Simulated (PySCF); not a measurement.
Geometries of 4 isomers of C4H5N, from PBE0-D3(BJ)/def2-SVP geometry optimisation, gas phase in PySCF. One conformer each, no zero-point energy, no frequencies.

**Question.** Which isomer lies lowest at this level?
A.
```xyz
10
angstrom
C      2.299   -1.825    0.459
N      1.272   -1.390    0.097
C      0.027   -0.847   -0.302
C     -0.328    0.390    0.473
C     -0.661    1.548   -0.092
H      0.060   -0.630   -1.381
H     -0.744   -1.623   -0.150
H     -0.315    0.286    1.564
H     -0.670    1.675   -1.180
H     -0.939    2.415    0.512
```
B.
```xyz
10
angstrom
C      2.357    0.549   -0.183
C      1.265    0.051   -0.344
C     -0.063   -0.529   -0.493
C     -0.948   -0.279    0.710
N     -2.131    0.165    0.709
H      3.329    0.986   -0.050
H      0.036   -1.622   -0.627
H     -0.553   -0.142   -1.404
H     -0.491   -0.535    1.681
H     -2.439    0.369   -0.250
```
C.
```xyz
10
angstrom
N      2.810   -0.313   -0.140
C      1.703   -0.202    0.184
C      0.326   -0.062    0.575
C     -0.759   -0.662   -0.290
C     -0.595    0.818   -0.238
H      0.173   -0.084    1.658
H     -0.443   -1.186   -1.194
H     -1.603   -1.119    0.233
H     -0.165    1.322   -1.106
H     -1.322    1.412    0.322
```
D.
```xyz
10
angstrom
C      2.190    0.423   -0.167
C      0.770    0.124   -0.139
C     -0.422   -0.111   -0.113
C     -1.826   -0.403   -0.085
N     -2.778    0.442   -0.029
H      2.426    1.127   -0.981
H      2.511    0.885    0.779
H      2.787   -0.489   -0.320
H     -2.091   -1.473   -0.117
H     -2.395    1.394   -0.004
```

**Answer.** C. That is `N#CC1CC1`, 23.1 kcal/mol below the next.

| SMILES | atoms numbered as above | E (Eh) | relative (kcal/mol) | relative (kJ/mol) | dipole (D) |
| --- | --- | --- | --- | --- | --- |
| N#CC1CC1 | [N:1]#[C:2][CH:3]1[CH2:4][CH2:5]1 | -209.73903 | 0.0 | 0.0 | 4.15 |
| [C-]#[N+]CC=C | [C-:1]#[N+:2][CH2:3][CH:4]=[CH2:5] | -209.70219 | 23.1 | 96.7 | 3.88 |
| [H]/N=C\C#CC | [H]/[N:5]=[CH:4]\[C:3]#[C:2][CH3:1] | -209.69727 | 26.2 | 109.6 | 3.36 |
| [H]/N=C\CC#C | [H]/[N:5]=[CH:4]\[CH2:3][C:2]#[CH:1] | -209.68292 | 35.2 | 147.3 | 2.01 |

As drawn, the lowest has a three-membered ring and a C≡N group, which the highest lacks; the highest has a C≡C bond, a C=N bond and an N–H bond, which the lowest lacks.

Timing: 4 timed runs behind this (PBE0-D3(BJ)/def2-SVP geometry optimisation; inputs of 10 atoms) took 13 to 26 s of wall time each, on one thread of AMD EPYC 9R45 (where recorded). Some hosts were shared, so the times are rough.
